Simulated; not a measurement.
**Relaxing AlOs**

These are results of DFT PBE, scalar-relativistic, plane waves, PAW, not measurements. Cutoff 420 eV, Γ-centred k mesh, Gaussian smearing, no spin polarisation in the final step.

The start puts AlOs on the sites of a reported FeO cell (R-3m, No. 166), with Al in place of Fe, Os in place of O, at a guessed volume.

```xyz
2
Lattice="1.6940 0.9781 2.8081 -1.6940 0.9781 2.8081 0.0000 -1.9561 2.8081" Properties=species:S:1:pos:R:3 pbc="T T T"
Al    0.0000    0.0000    0.0000
Os    0.0000    0.0000    4.2122
```

Cell and atoms relax at zero pressure; the relaxation can't lower the symmetry of the start. After a coarse first stage the cell is made exact in the group found at 0.06 Å.

Energies over the elements count from the elements' standard structures at the same level, with no empirical corrections.

(1) What does it relax into?

(2) What are its volume, energy, density and gap?

Answers

(1) It keeps R-3m (No. 166), but not the shape of the type it started on. The result has the CuPt (L1_1) structure. Conventional cell: a = 2.834 Å, c = 12.376 Å. Al is coordinated by 6 Os at 2.63 Å and 6 Al at 2.83 Å; Os is coordinated by 6 Al at 2.63 Å and 6 Os at 2.83 Å.

```cif
data_structure
_symmetry_space_group_name_H-M 'R-3m:H'
_symmetry_Int_Tables_number 166
_cell_length_a 2.8337
_cell_length_b 2.8337
_cell_length_c 12.3757
_cell_angle_alpha 90.000
_cell_angle_beta 90.000
_cell_angle_gamma 120.000
_cell_volume 86.06
loop_
_atom_site_label
_atom_site_type_symbol
_atom_site_symmetry_multiplicity
_atom_site_Wyckoff_symbol
_atom_site_fract_x
_atom_site_fract_y
_atom_site_fract_z
_atom_site_occupancy
Al1 Al 3 a 0.00000 0.00000 0.00000 1
Os1 Os 3 b 0.66667 0.33333 0.83333 1
```

(2) The volume per atom is 14.34 Å³, the density is 12.57 g/cm³ and the energy over the elements is -0.14 eV/atom. The gap on the 24×24×24 mesh is 0 eV (a metal).

The final run used a 24×24×24 mesh on its 2-atom cell and 0.10 eV smearing. For metals, differences of a few meV/atom aren't resolved. Spin–orbit coupling is left out. A structure relaxed within its symmetry needn't be a true minimum.

Cost: 3 runs of about 3.2 core-minutes in all, on Arm Neoverse V1 (shared hosts).